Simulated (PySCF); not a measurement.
**C3H5Cl (SMILES C/C=C/Cl) at 6 levels**

We compute a comparison of 6 runs (B3LYP/cc-pVDZ, BHLYP/cc-pVDZ, CAM-B3LYP/cc-pVDZ, M06-2X/cc-pVDZ, PBE0/cc-pVDZ, CCSD(T)/cc-pVDZ) of C3H5Cl. The job is set up through a Python script.

Program for the calculation: PySCF 2.14.0.

6 further runs of the same task are left out: 4 that didn't finish, 2 set aside as unsound or not needed.

### 1 The system as given

C3H5Cl has 9 atoms, charge 0, and is taken as a singlet. SMILES: `C/C=C/Cl`. The C2–C3 distance was set to 2.910 Å, away from the relaxed value. At this shape a bond of the SMILES string is far longer than usual.

Bond lengths: C1–C2 1.489 Å, C3–Cl4 1.723 Å, C1–H5 1.094 Å, C1–H6 1.091 Å, C1–H7 1.094 Å, C2–H8 1.086 Å, C3–H9 1.083 Å. Angles: C1–C2–H8 117.8°, C2–C1–H5 110.9°, C2–C1–H6 111.7°, C2–C1–H7 110.9°, Cl4–C3–H9 113.2°, H5–C1–H6 108.2°, H5–C1–H7 106.8°, H6–C1–H7 108.2°.

### 2 A single-point energy at B3LYP/cc-pVDZ (run 1)

Contents of input.xyz:

```xyz
9

C      0.595531     1.777162    -1.844744
C      0.501061     0.300762    -1.674174
C     -0.271700    -0.974230     0.824660
Cl    -0.380880    -2.682470     1.023190
H     -0.077979     2.122062    -2.635174
H      0.341011     2.306452    -0.924854
H      1.607301     2.071482    -2.139794
H      0.734431    -0.324478    -2.531364
H     -0.519780    -0.424080     1.724330
```

Contents of run.py:

```python
from pyscf import gto, dft

system = gto.M(
    atom='input.xyz',
    spin=0,
    verbose=3,
    max_memory=1860,
    basis='cc-pvdz',
)

mf = dft.RKS(system, xc='b3lyp')
mf.grids.level = 5
mf.conv_tol = 1e-10
mf.kernel()
if not mf.converged:
    mf = mf.newton().run(mf.mo_coeff, mf.mo_occ)

etot = mf.e_tot
print('Final energy', etot)
```

Launch:

```sh
OMP_NUM_THREADS=1 python run.py
```

The log of the run:

```text
converged SCF energy = -577.224046843331
Final energy -577.2240468433308
```

Run time: 18 s. Hardware: 1 thread of Arm Neoverse V2, shared host; peak memory 0.43 GiB.

### 3 The energy at BHLYP/cc-pVDZ (run 2)

Contents of calc.py:

```python
from pyscf import gto, dft

molecule = gto.Mole()
molecule.atom = [
    ('C', (0.595531, 1.777162, -1.844744)),
    ('C', (0.501061, 0.300762, -1.674174)),
    ('C', (-0.271700, -0.974230, 0.824660)),
    ('Cl', (-0.380880, -2.682470, 1.023190)),
    ('H', (-0.077979, 2.122062, -2.635174)),
    ('H', (0.341011, 2.306452, -0.924854)),
    ('H', (1.607301, 2.071482, -2.139794)),
    ('H', (0.734431, -0.324478, -2.531364)),
    ('H', (-0.519780, -0.424080, 1.724330)),
]
molecule.max_memory = 1860
molecule.verbose = 4
molecule.basis = 'cc-pvdz'
molecule.charge = 0
molecule.build()

mf = dft.RKS(molecule)
mf.xc = 'bhandhlyp'
mf.grids.level = 5
mf.conv_tol = 1e-10
mf.kernel()
if not mf.converged:
    mf = mf.newton().run(mf.mo_coeff, mf.mo_occ)

energy = mf.e_tot
print('E = %.10f Eh' % energy)
```

Launch:

```sh
OMP_NUM_THREADS=1 python calc.py
```

The log of the run:

```text
PySCF version 2.14.0

[... 79 lines left out ...]
converged SCF energy = -577.132122421432
E = -577.1321224214 Eh
```

It took 20 s on 1 thread of Arm Neoverse V2, shared host; peak memory 0.42 GiB.

### 4 The energy at CAM-B3LYP/cc-pVDZ (run 3)

Contents of job.py:

```python
from pyscf import gto, dft

molecule = gto.M(
    atom='''
C    0.595531   1.777162  -1.844744
C    0.501061   0.300762  -1.674174
C   -0.271700  -0.974230   0.824660
Cl  -0.380880  -2.682470   1.023190
H   -0.077979   2.122062  -2.635174
H    0.341011   2.306452  -0.924854
H    1.607301   2.071482  -2.139794
H    0.734431  -0.324478  -2.531364
H   -0.519780  -0.424080   1.724330
''',
    verbose=3,
    basis='cc-pvdz',
    max_memory=1860,
    charge=0,
)

calc0 = dft.RKS(molecule, xc='cam-b3lyp')
calc0.conv_tol = 1e-10
calc0.grids.level = 5
calc0.kernel()
if not calc0.converged:
    calc0 = calc0.newton().run(calc0.mo_coeff, calc0.mo_occ)

e_tot = calc0.e_tot
print('E = %.10f Eh' % e_tot)
```

Launch:

```sh
OMP_NUM_THREADS=1 python job.py
```

The log of the run:

```text
converged SCF energy = -577.138718654896
E = -577.1387186549 Eh
```

Wall time 27 s (1 thread of Arm Neoverse V2, shared host); peak memory 0.42 GiB.

Runs 4 to 5 aren't shown in full; the table further down has their settings and results.

### 5 The energy at CCSD(T)/cc-pVDZ (run 6)

Contents of run.py:

```python
from pyscf import gto, scf, cc

mol = gto.M(
    atom='''
C      0.595531     1.777162    -1.844744
C      0.501061     0.300762    -1.674174
C     -0.271700    -0.974230     0.824660
Cl    -0.380880    -2.682470     1.023190
H     -0.077979     2.122062    -2.635174
H      0.341011     2.306452    -0.924854
H      1.607301     2.071482    -2.139794
H      0.734431    -0.324478    -2.531364
H     -0.519780    -0.424080     1.724330
''',
    max_memory=1860,
    verbose=4,
    charge=0,
    basis='cc-pvdz',
)

mf = scf.RHF(mol)
mf.conv_tol = 1e-10
mf.kernel()
if not mf.converged:
    mf = mf.newton().run(mf.mo_coeff, mf.mo_occ)

mycc = cc.CCSD(mf, frozen=8)
mycc.kernel()
e_t = mycc.ccsd_t()
etot = mycc.e_tot + e_t
print('Final energy', etot)
```

Launch:

```sh
OMP_NUM_THREADS=1 python run.py
```

The log of the run:

```text
PySCF version 2.14.0

[... 67 lines left out ...]
converged SCF energy = -575.724683144879
[... 12 lines left out ...]
Init t2, MP2 energy = -576.226047852264  E_corr(MP2) -0.501364707385463
[... 22 lines left out ...]
CCSD converged
[... 2 lines left out ...]
Final energy -576.3181560026901
```

Wall time 40 s (1 thread of Arm Neoverse V2, shared host); peak memory 0.38 GiB.

### 6 All runs side by side

| run | level | integration grid | frozen core orbitals | energy (Eh) | dipole moment (D) of the reference | HOMO energy (eV) | LUMO energy (eV) | wall time |
| --- | --- | --- | --- | --- | --- | --- | --- | --- |
| 1 | B3LYP/cc-pVDZ | 5 | – | -577.224047 | 1.31 | -4.14 | -2.76 | 18 s |
| 2 | BHLYP/cc-pVDZ | 5 | – | -577.132122 | 1.46 | -5.69 | -1.22 | 20 s |
| 3 | CAM-B3LYP/cc-pVDZ | 5 | – | -577.138719 | 1.35 | -5.74 | -1.23 | 27 s |
| 4 | M06-2X/cc-pVDZ | 5 | – | -577.122895 | 1.43 | -5.69 | -1.42 | 40 s |
| 5 | PBE0/cc-pVDZ | 5 | – | -576.899049 | 1.39 | -4.37 | -2.58 | 18 s |
| 6 | CCSD(T)/cc-pVDZ | – | 8 | -576.318156 | 1.69 | -7.77 | 1.90 | 40 s |

### 7 Summary of results

| quantity | value |
| --- | --- |
| run 6: total energy | -576.31816 Eh |
| run 6: dipole moment (Hartree–Fock density) | 1.69 D |
| run 6: HOMO energy (Hartree–Fock orbitals) | -7.77 eV |
| run 6: LUMO energy (Hartree–Fock orbitals) | 1.90 eV |
| run 6: HOMO–LUMO gap (Hartree–Fock orbitals) | 9.67 eV |
| run 6: correlation energy (8 core orbitals frozen) | -593.5 mEh |
| run 6: (T) correction | -18.42 mEh |
| run 6: T1 diagnostic | 0.017 |

In words: Over runs 1, 2, 3, 4, 5 the dipole moment (its size) runs from 1.31 D (B3LYP/cc-pVDZ) to 1.46 D (BHLYP/cc-pVDZ). Over runs 1, 2, 3, 4, 5 the HOMO–LUMO gap runs from 1.38 eV (B3LYP/cc-pVDZ) to 4.50 eV (CAM-B3LYP/cc-pVDZ). Totals of different functionals can't be ranked against each other. In runs 1, 2, 3, 4, 5, 6 a closed-shell determinant meets a far-stretched bond, which it describes badly. All runs together took 2.7 min, the longest 40 s.
